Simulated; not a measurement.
**AlH₃+ (quartet): inputs that go wrong**

1 input is run for AlH₃+ (quartet) as typed; the log has to tell whether the result can be used and what must change.

Method: the settings change from run to run; program: unnamed code, Gaussian basis.

**1. The system**

The geometry is a PBE0/def2-TZVP stationary point (not a proven minimum) of the parent state, kept for this charge and spin.

4 atoms, charge 1, spin multiplicity 4.

Atoms are counted from 1 here; the program's logs count them from 0.

Bond lengths: Al1–H2 1.590 Å, Al1–H3 1.843 Å, Al1–H4 1.843 Å, H3–H4 0.841 Å. Angles: H2–Al1–H3 101.8°, H2–Al1–H4 101.8°, H3–Al1–H4 26.4°, Al1–H3–H4 76.8°, Al1–H4–H3 76.8°.

**2. Try 1**

Contents of in.yaml:

```yaml
crystal:
  periodic: [false, false, false]
  atoms:
    - {symbol: Al, position_ang: [0.000000, 0.074413, -0.095633]}
    - {symbol: H, position_ang: [0.000000, -1.372409, -0.753982]}
    - {symbol: H, position_ang: [0.420650, -0.309773, 1.656991]}
    - {symbol: H, position_ang: [-0.420650, -0.309773, 1.656991]}
basis:
  gaussian: {orbitals: pcseg-2}
total_charge: 1
magnetization: {spin_polarized: false, initial_magnetization: 3}
correlation: {method: qcisd_t, electrons: valence}
output: {forces: true}
```

On the command line:

```
dft run in.yaml --threads 1 --pin off --events-out ev --progress --plain --max-ram 2393MiB
```

The log of the run:

```text
Error: YAML parse error: error: line 12 column 23: unknown variant `qcisd_t`, expected one of mp2, rpa, ccsd, ccsd_t, bccd, bccd_t, ccsdt, ccsdt_q, ccsdt_q_b, ccsdtq, fci, sc_nevpt2, fic_nevpt4_sd, fic_mrcisd_q, fic_mrcisd_q_relaxed
  --> <input>:12:23
   |
10 | total_charge: 1
11 | magnetization: {spin_polarized: false, initial_magnetization: 3}
12 | correlation: {method: qcisd_t, electrons: valence}
   |                       ^ unknown variant `qcisd_t`, expected one of mp2, rpa, ccsd, ccsd_t, bccd, bccd_t, ccsdt, ccsdt_q, ccsdt_q_b, ccsdtq, fci, sc_nevpt2, fic_nevpt4_sd, fic_mrcisd_q, fic_mrcisd_q_relaxed
13 | output: {forces: true}
   |
```

Wall time 0.03 s (1 thread of Intel Xeon 6975P-C, shared host).

Diagnosis: The run was refused. The method's name isn't one that the program knows. Cure: name one from the list in the message.

**3. Summary**

```
try              level    ended                                               cause    time
  1  'qcisd_t'/pcseg-2  refused  the method's name isn't one that the program knows  0.03 s
```

1 refused.
